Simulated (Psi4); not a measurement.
# One shape, several levels: doublet NaCl−

We compute a comparison of 3 runs (UB3LYP/6-31G*, UHSE06/aug-cc-pVTZ, UMP3/aug-cc-pVTZ) of doublet NaCl−. 

The results are computed with Psi4 1.11.

### Step 1. Starting point

NaCl−: 2 atoms, total charge -1, spin state doublet. As SMILES of the parent species, `[Na][Cl]`. The shape is that of a PBE0-D4/def2-TZVP optimisation. That shape belongs to the parent species and isn't relaxed for this state.

Bond lengths: Na1–Cl2 2.358 Å.

### Step 2. A single-point energy at UB3LYP/6-31G(d) (spherical functions) (run 1)

Input file job.in:

```
memory 1600 MB

molecule geom {
  -1 2
  Na    -0.989600     0.304100    -0.517000
  Cl     1.019100    -0.364200     0.521000
  symmetry c1
  no_reorient
  no_com
}

set globals {
  reference            uks
  puream               true
  e_convergence        1e-09
  d_convergence        1e-08
  scf_type             pk
  dft_radial_points    99
  dft_spherical_points 590
  maxiter              100
}

e, wfn = energy('b3lyp/6-31G*', return_wfn=True)
oeprop(wfn, 'MULLIKEN_CHARGES', 'QUADRUPOLE', 'DIPOLE')
```

The run is started by

```sh
$ psi4 -i job.in -o job.out -n 1
```

job.out:

```text
[...]
  Running in c1 symmetry.
[...]
  Nuclear repulsion =   41.970734265337242
[...]
  Multiplicity = 2
[...]
  Nalpha       = 15
  Nbeta        = 14
[...]
    Number of basis functions: 36
[...]
   @UKS iter   1:  -622.47718943929647   -2.30704e-01   9.99658e-03 DIIS/ADIIS
[...]
   @UKS iter  10:  -622.58241433517048   -1.47793e-12   2.90279e-09 DIIS
[...]
   @S^2 Observed:                7.501353578E-01
[...]
    Orbital Energies [Eh]
    ---------------------
    Alpha Occupied:
       1A   -101.262379     2A    -38.300161     3A     -9.192993
       4A     -6.950427     5A     -6.949602     6A     -6.949602
       7A     -2.044537     8A     -0.976835     9A     -0.976835
      10A     -0.975488    11A     -0.541883    12A     -0.099362
      13A     -0.084283    14A     -0.084283    15A      0.033656
    Alpha Virtual:
      16A      0.117317    17A      0.117317    18A      0.143288
      19A      0.211759    20A      0.263932    21A      0.263932
      22A      0.330822    23A      0.510318    24A      0.510318
      25A      0.517578    26A      0.517578    27A      0.591666
[...]
  @UKS Final Energy:  -622.58241433517048
   => Energetics <=
    Nuclear Repulsion Energy =             41.9707342653372422
    One-Electron Energy =                -953.7486644858275895
    Two-Electron Energy =                 323.7799474356967266
    DFT Exchange-Correlation Energy =     -34.5844315503768982
    Empirical Dispersion Energy =           0.0000000000000000
    VV10 Nonlocal Energy =                  0.0000000000000000
    Total Energy =                       -622.5824143351704834
[...]
 Multipole Moments:
 ------------------------------------------------------------------------------------
     Multipole            Electronic (a.u.)      Nuclear  (a.u.)        Total (a.u.)
 ------------------------------------------------------------------------------------
 L = 1.  Multiply by 2.5417464519 to convert [e a0] to [Debye]
 Dipole X            :        -11.3891506           12.1681355            0.7789849
 Dipole Y            :          5.1670697           -5.3787275           -0.2116577
 Dipole Z            :         -5.5772655            5.9904318            0.4131663
 Magnitude           :                                                    0.9068202
 L = 2.  Multiply by 1.3450342976 to convert [e a0^2] to [Debye ang]
 Quadrupole XX       :       -137.5885402          101.5182007          -36.0703395
 Quadrupole XY       :         38.5162023          -34.3535247            4.1626776
[...]
  Mulliken Charges: (a.u.)
   Center  Symbol    Alpha    Beta     Spin     Total
       1    NA     6.15811  5.17432  0.98379 -0.33243
       2    CL     8.84189  8.82568  0.01621 -0.66757
   Total alpha = 15.00000, Total beta = 14.00000, Total charge = -1.00000
    Psi4 run time: 0:00:02.25
```

Run time: 3 s. Hardware: 1 thread of Intel Xeon 6975P-C (Granite Rapids), shared host; peak memory 0.3 GiB.

### Step 3. Energy and forces at UHSE06/aug-cc-pVTZ (run 2)

Input file clna.py:

```python
import psi4

psi4.set_memory(1600000000)
psi4.set_num_threads(1)
psi4.core.set_output_file('clna.out', False)

geom = psi4.geometry("""
-1 2
Na    -0.989600     0.304100    -0.517000
Cl     1.019100    -0.364200     0.521000
symmetry c1
no_reorient
no_com
""")

psi4.set_options({
    'basis': 'aug-cc-pVTZ',
    'reference': 'uks',
    'puream': True,
    'e_convergence': 1e-09,
    'd_convergence': 1e-08,
    'scf_type': 'pk',
    'dft_radial_points': 99,
    'dft_spherical_points': 590,
    'maxiter': 100,
})

energy_value, wavefunction = psi4.gradient("hse06", return_wfn=True)
print('gradient / Eh bohr^-1')
print(energy_value.np.round(6))
print(f'energy = {wavefunction.energy():.10f} Eh')
for k, v in sorted(psi4.core.scalar_variables().items()):
    print(f'{k:45s} {v:18.10f}')
```

The run is started by

```sh
$ python clna.py
```

clna.out:

```text
[...]
  Running in c1 symmetry.
[...]
  Nuclear repulsion =   41.970734265337242
[...]
  Multiplicity = 2
[...]
  Nalpha       = 15
  Nbeta        = 14
[...]
    Number of basis functions: 100
[...]
   @UKS iter   1:  -622.26247245669265   -2.39577e-01   4.41068e-03 DIIS/ADIIS
[...]
   @UKS iter  11:  -622.39532305624141   -4.88853e-12   2.69629e-09 DIIS
[...]
   @S^2 Observed:                7.500938798E-01
[...]
    Orbital Energies [Eh]
    ---------------------
    Alpha Occupied:
       1A   -101.476241     2A    -38.418539     3A     -9.272987
       4A     -7.001168     5A     -7.000604     6A     -7.000604
       7A     -2.093287     8A     -1.006961     9A     -1.006961
      10A     -1.005365    11A     -0.568685    12A     -0.117120
      13A     -0.103292    14A     -0.103292    15A      0.026524
    Alpha Virtual:
      16A      0.060803    17A      0.060803    18A      0.061098
      19A      0.073449    20A      0.091486    21A      0.091486
      22A      0.105287    23A      0.118438    24A      0.118438
      25A      0.125734    26A      0.125734    27A      0.130102
[...]
  @UKS Final Energy:  -622.39532305624141
   => Energetics <=
    Nuclear Repulsion Energy =             41.9707342653372422
    One-Electron Energy =                -953.1208778816853737
    Two-Electron Energy =                 321.4064368811497729
    DFT Exchange-Correlation Energy =     -32.6516163210431145
    Empirical Dispersion Energy =           0.0000000000000000
    VV10 Nonlocal Energy =                  0.0000000000000000
    Total Energy =                       -622.3953230562415229
[...]
 Multipole Moments:
 ------------------------------------------------------------------------------------
     Multipole            Electronic (a.u.)      Nuclear  (a.u.)        Total (a.u.)
 ------------------------------------------------------------------------------------
 L = 1.  Multiply by 2.5417464519 to convert [e a0] to [Debye]
 Dipole X            :        -10.7410865           12.1681355            1.4270490
 Dipole Y            :          4.9514571           -5.3787275           -0.4272704
 Dipole Z            :         -5.2423770            5.9904318            0.7480548
 Magnitude           :                                                    1.6669177
[...]
  -Total Gradient:
     Atom            X                  Y                   Z
    ------   -----------------  -----------------  -----------------
       1        0.012459097200    -0.004145175814     0.006438264994
       2       -0.012450418725     0.004142288461    -0.006433780373
[...]
```

The script printed:

```text
gradient / Eh bohr^-1
[[ 0.012459 -0.004145  0.006438]
 [-0.01245   0.004142 -0.006434]]
energy = -622.3953230562 Eh
CURRENT ENERGY                                   -622.3953230562
CURRENT REFERENCE ENERGY                         -622.3953230562
DD SOLVATION ENERGY                                 0.0000000000
DFT FUNCTIONAL TOTAL ENERGY                      -622.3953230562
DFT TOTAL ENERGY                                 -622.3953230562
DFT VV10 ENERGY                                     0.0000000000
DFT XC ENERGY                                     -32.6516163210
GRID ELECTRONS ALPHA                               15.0000001810
GRID ELECTRONS BETA                                14.0000001803
GRID ELECTRONS TOTAL                               29.0000003613
NUCLEAR REPULSION ENERGY                           41.9707342653
ONE-ELECTRON ENERGY                              -953.1208778817
PCM POLARIZATION ENERGY                             0.0000000000
PE ENERGY                                           0.0000000000
SCF ITERATION ENERGY                             -622.3953230562
SCF ITERATIONS                                     11.0000000000
SCF TOTAL ENERGY                                 -622.3953230562
TWO-ELECTRON ENERGY                               321.4064368811
XC GRID RADIAL POINTS                              99.0000000000
XC GRID SPHERICAL POINTS                          590.0000000000
XC GRID TOTAL POINTS                           114848.0000000000
```

Wall time 62 s (1 thread of Intel Xeon 6975P-C (Granite Rapids), shared host); peak memory 1.3 GiB.

### Step 4. The energy at UMP3/aug-cc-pVTZ (run 3)

Input file clna.xyz:

```xyz
2
ClNa
Na    -0.989600     0.304100    -0.517000
Cl     1.019100    -0.364200     0.521000
```

Input file job.py:

```python
import psi4

psi4.set_memory('1600 MB')
psi4.set_num_threads(1)
psi4.set_output_file('output.dat', False)

with open('clna.xyz') as f:
    atoms = ''.join(f.readlines()[2:])
m = psi4.geometry('-1 2\n' + atoms + 'symmetry c1')

psi4.set_options({
    'basis': 'aug-cc-pVTZ',
    'reference': 'uhf',
    'puream': True,
    'e_convergence': 1e-09,
    'd_convergence': 1e-08,
    'scf_type': 'pk',
    'num_frozen_docc': 6,
    'maxiter': 100,
    'mp_type': 'conv',
})

e, wfn = psi4.energy("mp3", molecule=m, return_wfn=True)
print('E =', round(e, 9))
for k, v in sorted(psi4.core.scalar_variables().items()):
    print(f'{k:45s} {v:18.10f}')
```

The run is started by

```sh
$ python job.py
```

output.dat:

```text
[...]
  Running in c1 symmetry.
[...]
  Nuclear repulsion =   41.970734265337235
[...]
  Multiplicity = 2
[...]
  Nalpha       = 15
  Nbeta        = 14
[...]
    Number of basis functions: 100
[...]
   @UHF iter   1:  -621.40816838512819   -4.68559e-01   3.00311e-03 DIIS/ADIIS
[...]
   @UHF iter  12:  -621.47677774759359   -8.37872e-11   9.37827e-09 DIIS
[...]
   @S^2 Observed:                7.501114351E-01
[...]
    Orbital Energies [Eh]
    ---------------------
    Alpha Occupied:
       1A   -104.585445     2A    -40.318852     3A    -10.311125
       4A     -7.777422     5A     -7.777021     6A     -7.777021
       7A     -2.643039     8A     -1.365900     9A     -1.365064
      10A     -1.365064    11A     -0.825952    12A     -0.254029
      13A     -0.237666    14A     -0.237666    15A     -0.023900
    Alpha Virtual:
      16A      0.084471    17A      0.084471    18A      0.091366
      19A      0.093275    20A      0.137617    21A      0.137617
      22A      0.154342    23A      0.162868    24A      0.162868
      25A      0.166519    26A      0.166519    27A      0.176774
[...]
  @UHF Final Energy:  -621.47677774759359
   => Energetics <=
    Nuclear Repulsion Energy =             41.9707342653372351
    One-Electron Energy =                -953.1973775515147054
    Two-Electron Energy =                 289.7498655385839470
    Total Energy =                       -621.4767777475935873
  UHF NO Occupations:
  HONO-2 :   13  A 1.9999870
  HONO-1 :   14  A 1.9999725
[...]
 Multipole Moments:
 ------------------------------------------------------------------------------------
     Multipole            Electronic (a.u.)      Nuclear  (a.u.)        Total (a.u.)
 ------------------------------------------------------------------------------------
 L = 1.  Multiply by 2.5417464519 to convert [e a0] to [Debye]
 Dipole X            :         -0.0000000           -0.0000000           -0.0000000
 Dipole Y            :          0.0000000           -0.0000000            0.0000000
 Dipole Z            :          1.9964189            0.4742098            2.4706287
 Magnitude           :                                                    2.4706287
[...]
	SCS-MP2 Total Energy (a.u.)        :  -621.69435118694366
	SOS-MP2 Total Energy (a.u.)        :  -621.69245024741963
[...]
	SOS-PI-MP2 Total Energy (a.u.)     :  -621.70904043971393
[...]
	MP2 Total Energy (a.u.)            :  -621.69815306599185
[...]
	SCS-MP3 Total Energy (a.u.)        :  -621.69880250660708
[...]
	MP3 Total Energy (a.u.)            :  -621.71595834464574
[...]
```

Wall time 24 s (1 thread of Intel Xeon 6975P-C (Granite Rapids), shared host); peak memory 1.1 GiB.

### Step 5. All runs side by side

| run | level | task | frozen core orbitals | energy (Eh) | HOMO energy (eV) | LUMO energy (eV) | ⟨S²⟩ | wall time |
| --- | --- | --- | --- | --- | --- | --- | --- | --- |
| 1 | UB3LYP/6-31G* (spherical functions) | energy | 0 | -622.582414 | 0.92 | 2.52 | 0.750 | 3 s |
| 2 | UHSE06/aug-cc-pVTZ | gradient | 0 | -622.395323 | 0.72 | 1.65 | 0.750 | 62 s |
| 3 | UMP3/aug-cc-pVTZ | energy | 6 | -621.715958 | -0.65 | 2.30 | 0.750 | 24 s |

### Step 6. Results

| quantity | value |
| --- | --- |
| run 3: total energy | -621.71596 Eh |
| run 3: HOMO energy (Hartree–Fock orbitals) (highest over α and β) | -0.65 eV |
| run 3: LUMO energy (Hartree–Fock orbitals) (lowest over α and β) | 2.30 eV |
| run 3: correlation energy (6 core orbitals frozen) | -239.2 mEh |
| run 3: ⟨S²⟩ of the reference determinant | 0.750 |

**Reading.** Totals of different functionals can't be ranked against each other. In runs 1, 2 the HOMO lies above zero, so the outermost electron may be held by the basis alone. All runs together took 89 s, the longest 62 s.
